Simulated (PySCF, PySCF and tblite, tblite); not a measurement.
**C₄H₆O: conformers and averaged spectra**

Aim: find the conformers of C₄H₆O (`C=CC(C)=O`), weigh them, and average their properties.

Programs: PySCF 2.14.0 with density-fitted response routines of our own, and tblite 0.8.0. All values are computed, except where a source is named. Atoms count from 0 throughout.

## (1) The starting structure

11 atoms, charge 0, multiplicity 1; geometry from: MMFF94s geometry.

Bonds of the start (Å): C0–C1 1.33, C0–H5 1.10, C0–H6 1.08, C1–C2 1.51, C1–H7 1.08, C2–C3 1.50, C2–O4 1.23, C3–H10 1.09, C3–H8 1.08, C3–H9 1.10.

## (2) GFN2-xTB relaxation, conformer 1

The job: settings as JSON, then the geometry in Å.

```
{"job": {"xc": "GFN2-xTB", "basis": "xTB", "kind": "relax"}, "charge": 0, "multiplicity": 1}
C     -2.027600    -0.166000    -0.155200
C     -0.811400     0.369900    -0.162100
C      0.397500    -0.483800     0.134000
C      1.728800     0.211300     0.109800
O      0.285900    -1.687900     0.351800
H     -2.912100     0.449100    -0.363200
H     -2.201100    -1.215100     0.045500
H     -0.640300     1.421500    -0.352300
H      1.627700     1.286700     0.184400
H      2.305300    -0.130600     0.987900
H      2.252800    -0.052500    -0.806700
```

Launch:

```console
> OMP_NUM_THREADS=1 python ens_run.py task.json out
```

One launch serves the whole session.

The program printed:

```text
step      E/eV     max force
  0    -425.46734    1.465
  1    -425.49344    1.518
  2    -425.51035    0.304
  3    -425.51487    0.166
  4    -425.51824    0.096
  5    -425.51899    0.081
  6    -425.51984    0.073
  7    -425.52012    0.046
  8    -425.52030    0.043
  9    -425.52050    0.041
 10    -425.52074    0.054
 11    -425.52101    0.047
 12    -425.52122    0.038
 13    -425.52122    0.038
 14    -425.52130    0.033
 15    -425.52142    0.029
 16    -425.52146    0.023
 17    -425.52153    0.038
 18    -425.52163    0.033
 19    -425.52173    0.034
 20    -425.52192    0.055
 21    -425.52222    0.058
 22    -425.52263    0.051
 23    -425.52311    0.063
 24    -425.52396    0.109
 25    -425.52554    0.170
 26    -425.52739    0.185
 27    -425.53045    0.181
 28    -425.53248    0.271
 29    -425.53555    0.222
 30    -425.53781    0.168
 31    -425.54193    0.244
 32    -425.54354    0.146
 33    -425.54589    0.135
 34    -425.54859    0.197
 35    -425.54966    0.119
 36    -425.55047    0.082
 37    -425.55142    0.121
 38    -425.55190    0.091
 39    -425.55272    0.075
 40    -425.55327    0.052
 41    -425.55366    0.045
 42    -425.55387    0.036
 43    -425.55406    0.046
 44    -425.55431    0.046
 45    -425.55458    0.036
 46    -425.55478    0.033
 47    -425.55485    0.031
 48    -425.55496    0.030
 49    -425.55506    0.026
 50    -425.55514    0.020
 51    -425.55520    0.016
 52    -425.55525    0.019
 53    -425.55528    0.017
 54    -425.55532    0.014
 55    -425.55535    0.014
 56    -425.55538    0.012
 57    -425.55541    0.012
 58    -425.55542    0.011
 59    -425.55543    0.006
 60    -425.55543    0.005
 61    -425.55543    0.005
 62    -425.55544    0.007
 63    -425.55544    0.008
 64    -425.55544    0.007
 65    -425.55545    0.002
```

Gain 0.088 eV; displacement 0.35 Å root mean square.

**GFN2-xTB relaxation, conformer 2**

The job: settings as JSON, then the geometry in Å.

```
{"job": {"xc": "GFN2-xTB", "basis": "xTB", "kind": "relax"}, "charge": 0, "multiplicity": 1}
C      1.357700     0.993900    -0.405400
C      1.076200    -0.235900     0.019700
C     -0.249400    -0.891400    -0.010600
C     -1.433700    -0.127000    -0.588300
O     -0.373800    -2.035600     0.425800
H      2.354600     1.388800    -0.336300
H      0.599800     1.653900    -0.838800
H      1.871200    -0.856100     0.458400
H     -1.614100     0.765600     0.008100
H     -1.254700     0.114200    -1.623700
H     -2.328200    -0.767700    -0.530300
```

The program printed:

```text
step      E/eV     max force
  0    -425.48252    1.467
  1    -425.49988    1.548
  2    -425.51594    0.218
  3    -425.51872    0.147
  4    -425.52148    0.097
  5    -425.52210    0.086
  6    -425.52315    0.068
  7    -425.52364    0.049
  8    -425.52391    0.054
  9    -425.52415    0.054
 10    -425.52447    0.067
 11    -425.52480    0.060
 12    -425.52508    0.048
 13    -425.52532    0.047
 14    -425.52560    0.051
 15    -425.52591    0.058
 16    -425.52614    0.047
 17    -425.52627    0.022
 18    -425.52627    0.022
 19    -425.52631    0.020
 20    -425.52640    0.014
 21    -425.52641    0.015
 22    -425.52643    0.014
 23    -425.52645    0.013
 24    -425.52647    0.013
 25    -425.52648    0.011
 26    -425.52649    0.009
 27    -425.52649    0.005
 28    -425.52650    0.006
 29    -425.52650    0.004
 30    -425.52650    0.004
```

Relaxing gained 0.044 eV and moved the atoms by 0.03 Å on average (rms).

## (3) DFT optimisation, conformer 1: PBE0-D3(BJ)/def2-SVP

The job: settings as JSON, then the geometry in Å.

```
{"job": {"kind": "geom", "xc": "PBE0", "basis": "def2-SVP", "d3": "d3bj", "grid": 1, "maxiter": 40}, "charge": 0, "multiplicity": 1}
C     -2.012971    -0.158462    -0.212988
C     -0.772621     0.310841    -0.251707
C      0.370525    -0.483420     0.257109
C      1.705347     0.210471     0.146823
O      0.243045    -1.592185     0.721678
H     -2.859175     0.400034    -0.575577
H     -2.204235    -1.138092     0.195234
H     -0.545732     1.288282    -0.653340
H      1.677494     1.144230     0.705483
H      2.495240    -0.425109     0.537494
H      1.908507     0.446082    -0.896171
```

The program printed:

```text
step   0  E = -230.79750498  max force = 0.011006
step   1  E = -230.79872951  max force = 0.002063
step   2  E = -230.79872992  max force = 0.001026
step   3  E = -230.79874280  max force = 0.000379
optimisation converged
```

Wall time 19 s (1 thread of Arm Neoverse N1, shared host); peak memory 0.41 GiB.

Relaxing gained 0.034 eV and moved the atoms by 0.04 Å on average (rms).

## (4) DFT optimisation, conformer 2: PBE0-D3(BJ)/def2-SVP

The job: settings as JSON, then the geometry in Å.

```
{"job": {"kind": "geom", "xc": "PBE0", "basis": "def2-SVP", "d3": "d3bj", "grid": 1, "maxiter": 40}, "charge": 0, "multiplicity": 1}
C      1.326595     0.986022    -0.408140
C      1.066738    -0.239847     0.025663
C     -0.252475    -0.910482    -0.002400
C     -1.412657    -0.134982    -0.575254
O     -0.379683    -2.037036     0.421473
H      2.319362     1.401183    -0.351552
H      0.572079     1.625515    -0.834501
H      1.853000    -0.851887     0.448664
H     -1.569808     0.776356    -0.003004
H     -1.207395     0.133875    -1.608817
H     -2.310333    -0.746047    -0.533420
```

The program printed:

```text
step   0  E = -230.79719368  max force = 0.010793
step   1  E = -230.79832298  max force = 0.002008
step   2  E = -230.79832599  max force = 0.000929
step   3  E = -230.79833415  max force = 0.000247
optimisation converged
```

It took 18 s on 1 thread of Arm Neoverse N1, shared host; peak memory 0.41 GiB.

Relaxing gained 0.031 eV and moved the atoms by 0.03 Å on average (rms).

## (5) Shieldings, conformer 1: wB97X-D/pcSseg-1 in chloroform

The job: settings as JSON, then the geometry in Å.

```
{"job": {"xc": "wB97X-D", "basis": "pcSseg-1", "solvent": "chloroform", "kind": "nmr", "pop": true}, "charge": 0, "multiplicity": 1}
C     -1.990049    -0.103065    -0.144919
C     -0.751749     0.395303    -0.188044
C      0.408607    -0.392568     0.329970
C      1.759350     0.266435     0.225145
O      0.266147    -1.496652     0.805836
H     -2.855192     0.450795    -0.516644
H     -2.148652    -1.100580     0.276212
H     -0.554936     1.389333    -0.602393
H      1.760849     1.218071     0.780722
H      2.533815    -0.399133     0.624764
H      1.982040     0.512400    -0.825606
```

The program printed:

```text
coarse grid: 9152 points
cycle   1  E = -230.9645374796  dE =  6.805e-01  |g| = 8.100e-01  |ddm| = 2.837e+00
cycle   2  E = -230.8371886007  dE =  1.273e-01  |g| = 1.213e+00  |ddm| = 1.724e+00
cycle   3  E = -231.0945411242  dE = -2.574e-01  |g| = 5.304e-02  |ddm| = 1.104e+00
cycle   4  E = -231.0952300497  dE = -6.889e-04  |g| = 2.926e-02  |ddm| = 6.124e-02
cycle   5  E = -231.0954448706  dE = -2.148e-04  |g| = 7.372e-03  |ddm| = 3.131e-02
cycle   6  E = -231.0954604329  dE = -1.556e-05  |g| = 2.908e-03  |ddm| = 1.219e-02
cycle   7  E = -231.0954635702  dE = -3.137e-06  |g| = 1.010e-03  |ddm| = 5.233e-03
final grid: 88272 points
cycle   8  E = -231.1368563955  dE = -1.221e-04  |g| = 3.040e-03  |ddm| = 3.302e-02
cycle   9  E = -231.1368587657  dE = -2.370e-06  |g| = 1.670e-03  |ddm| = 6.235e-03
cycle  10  E = -231.1368594083  dE = -6.426e-07  |g| = 4.226e-04  |ddm| = 1.775e-03
cycle  11  E = -231.1368594788  dE = -7.047e-08  |g| = 1.727e-04  |ddm| = 8.342e-04
cycle  12  E = -231.1368594855  dE = -6.727e-09  |g| = 4.998e-05  |ddm| = 2.530e-04
cycle  13  E = -231.1368594871  dE = -1.647e-09  |g| = 3.023e-05  |ddm| = 1.307e-04
cycle  14  E = -231.1368594874  dE = -2.763e-10  |g| = 1.055e-05  |ddm| = 4.883e-05
converged SCF energy = -231.1368594874

GIAO shielding tensors (ppm)
atom      isotropic    diamagn.    paramagn.     s11        s22        s33       span
  0 C       43.622     254.531    -210.909    -80.532     35.465    175.935    256.467
  1 C       43.984     260.339    -216.354    -75.945     63.965    143.933    219.878
  2 C      -18.442     248.242    -266.685   -106.031    -53.029    103.732    209.763
  3 C      151.115     251.556    -100.441    132.197    133.403    187.747     55.550
  4 O     -260.979     403.672    -664.651   -790.412   -362.177    369.653   1160.064
  5 H       25.126      28.747      -3.621     22.704     24.861     27.813      5.109
  6 H       24.449      30.694      -6.244     21.616     23.687     28.045      6.429
  7 H       24.763      32.594      -7.831     21.134     23.965     29.190      8.056
  8 H       28.915      29.125      -0.210     26.160     28.096     32.489      6.329
  9 H       29.407      28.750       0.657     26.082     28.152     33.987      7.906
 10 H       28.914      29.359      -0.445     26.146     28.131     32.465      6.320
```

It took 19 s on 1 thread of Arm Neoverse N1, shared host; peak memory 0.6 GiB.

This run: HOMO -9.42 eV, LUMO 0.21 eV; dipole 3.46 D.

The fields below are evaluated on a grid from the run's orbitals.

Frontier orbitals at wB97X-D/pcSseg-1, with the share of their density that lies nearest to each atom:

```csv
orbital,energy (eV),lies on
HOMO,-9.42,"O4 65 %; C1, C3 about 10 % each; C2 7 %"
LUMO,0.21,"C0, C2 about 25 % each; O4 17 %; C1 13 %"
```

ELF in a plane through or near 9 of the atoms.

Ten even steps from ' ' (0.00) to '@' (1.00):
```
                                                        
                                                        
                                                        
                    ..--==----::                        
                    ==##%%%%##**--                      
            ..::    ==%%%%--%%%%==  ==@@@@**            
          ==@@@@++    **##::####::..@@@@@@@@::          
          @@@@@@@@**..--##%%##::  ==@@@@@@%%::          
        ..@@@@@@@@%%**##==::==--..==%%@@@@++..          
          **@@@@##::==@@----@@##++##::::****==..        
          ..--++::==::##++##%%----@@..::@@@@@@##        
            ..--****++--  --**--::##++##@@@@@@@@..      
              ::==++==..  **@@@@%%--..++@@@@@@%%        
                ......    @@@@@@@@==    ##@@@@--        
                          @@@@@@@@==      ::..          
                          --##%%**                      
                                                        
                                                        
                                                        
                                                        
```
The map spans 11.0 Å across and 8.7 Å up, centred on the molecule. Atoms in the plane (x, y in Å): C0 (2.0, 0.0), C1 (0.8, -0.4), C2 (-0.4, 0.5), C3 (-1.7, -0.1), O4 (-0.2, 1.7), H5 (2.9, -0.7), H6 (2.2, 1.1), H7 (0.6, -1.5), H9 (-2.5, 0.7).

On the surface of density 0.002 e/bohr³ the electrostatic potential runs from -2.03 V near O4 to 1.24 V near H7.

## (6) Single-point energy, conformer 1: CAM-B3LYP/def2-TZVP in chloroform

The job, as its differences from that of step 5:

```diff
@@ -1,2 +1,2 @@
-{"job": {"xc": "wB97X-D", "basis": "pcSseg-1", "solvent": "chloroform", "kind": "nmr", "pop": true}, "charge": 0, "multiplicity": 1}
+{"job": {"xc": "CAM-B3LYP", "basis": "def2-TZVP", "solvent": "chloroform", "kind": "sp"}, "charge": 0, "multiplicity": 1}
 C     -1.990049    -0.103065    -0.144919
```

The program printed:

```text
coarse grid: 9152 points
cycle   1  E = -231.0878824755  dE =  6.438e-01  |g| = 8.231e-01  |ddm| = 2.456e+00
cycle   2  E = -230.8949018562  dE =  1.930e-01  |g| = 1.358e+00  |ddm| = 2.588e+00
cycle   3  E = -231.2178165863  dE = -3.229e-01  |g| = 7.790e-02  |ddm| = 1.932e+00
cycle   4  E = -231.2190731309  dE = -1.257e-03  |g| = 3.847e-02  |ddm| = 8.541e-02
cycle   5  E = -231.2194194593  dE = -3.463e-04  |g| = 7.152e-03  |ddm| = 3.495e-02
cycle   6  E = -231.2194310996  dE = -1.164e-05  |g| = 3.423e-03  |ddm| = 1.186e-02
cycle   7  E = -231.2194344765  dE = -3.377e-06  |g| = 1.167e-03  |ddm| = 5.522e-03
final grid: 88272 points
cycle   8  E = -231.2151899269  dE = -2.830e-05  |g| = 3.794e-03  |ddm| = 3.963e-02
cycle   9  E = -231.2151894696  dE =  4.573e-07  |g| = 4.321e-03  |ddm| = 4.990e-03
cycle  10  E = -231.2151930726  dE = -3.603e-06  |g| = 8.375e-04  |ddm| = 3.478e-03
cycle  11  E = -231.2151931856  dE = -1.130e-07  |g| = 1.929e-04  |ddm| = 6.627e-04
cycle  12  E = -231.2151931933  dE = -7.725e-09  |g| = 8.479e-05  |ddm| = 3.828e-04
cycle  13  E = -231.2151931951  dE = -1.758e-09  |g| = 1.547e-05  |ddm| = 1.069e-04
cycle  14  E = -231.2151931952  dE = -1.552e-10  |g| = 7.416e-06  |ddm| = 6.539e-05
converged SCF energy = -231.2151931952
```

Run time: 14 s. Hardware: 1 thread of Arm Neoverse N1, shared host; peak memory 0.77 GiB.

In short: HOMO -8.93 eV, LUMO -0.47 eV; dipole 3.53 D.

(Continued in part 2 of 3.)
